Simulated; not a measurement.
The same path of CH6SSi (9 atoms, charge 0, multiplicity 1) was run twice with different band settings. Lost on the way: Si1–S2, C3–H4. Made: S2–H4.

Computed with an electronic-structure code, RKS PBE0-D4/6-31G*.

Relaxed end points:

```xyz
9
Properties=species:S:1:pos:R:3
Si -0.482 0.633 -0.080
S 0.887 1.396 -1.556
C -0.085 -1.127 0.433
H -0.091 -1.795 -0.433
H -1.802 0.716 -0.760
H -0.493 1.521 1.117
H 1.988 1.335 -0.782
H 0.902 -1.189 0.905
H -0.825 -1.490 1.156
```

```xyz
9
Properties=species:S:1:pos:R:3
Si -1.394 0.472 0.802
S 1.814 0.136 -2.169
C -0.332 -0.869 0.761
H 0.955 -0.094 -1.147
H -2.631 0.531 -0.009
H -1.110 1.682 1.608
H 2.672 0.814 -1.384
H 0.570 -0.914 1.365
H -0.543 -1.759 0.173
```

Common settings: climbing image yes; spring 5.0 eV/Å²; optimiser quadratic models (default); start path through a guess of the saddle point; force threshold 0.03 eV/Å; end points relaxed.

| run | movable images | iteration limit |
| --- | --- | --- |
| 1 | 9 | 59 |
| 2 | 2 | 60 |

(1) What does each run give, and how far can it be trusted?

Results:

(1) Run 1: converged after 14 iterations, highest image 3.563 eV above the first end. Neighbouring images differ by up to 1.6 eV, so the band resolves the path poorly. A vibrational analysis at the climbing image gives one clearly imaginary mode, 1007i cm⁻¹: a first-order saddle point.
Run 2: converged after 16 iterations, highest image 3.563 eV above the first end. Neighbouring images differ by up to 3.5 eV, so the band resolves the path poorly. Another band between the same ends (9 images) ends at a top of the same energy, where a vibrational analysis finds 1 clearly imaginary mode. So few images can step over the top or miss a turn of the path.
The orbitals stay closed-shell, which can raise the energy where a bond breaks towards radicals; this wasn't checked here.

Wall time of the runs: PBE0-D4/6-31G* relaxation (2 runs, 9 atoms), 44 to 52 s each; PBE0-D4/6-31G* vibrational analysis, 99 s; PBE0-D4/6-31G* path search (2 runs, 9 atoms), 90 s to 5.8 min each. They ran on one thread of Arm Neoverse V1. Launch command: `dft run input.yaml --threads 1 --pin off --max-ram 2048MiB --backend cpu --events-out ev --progress --plain --runs-dir out`. This isn't a like-for-like benchmark. The hosts were shared, so the times are rough. The program was a development build.
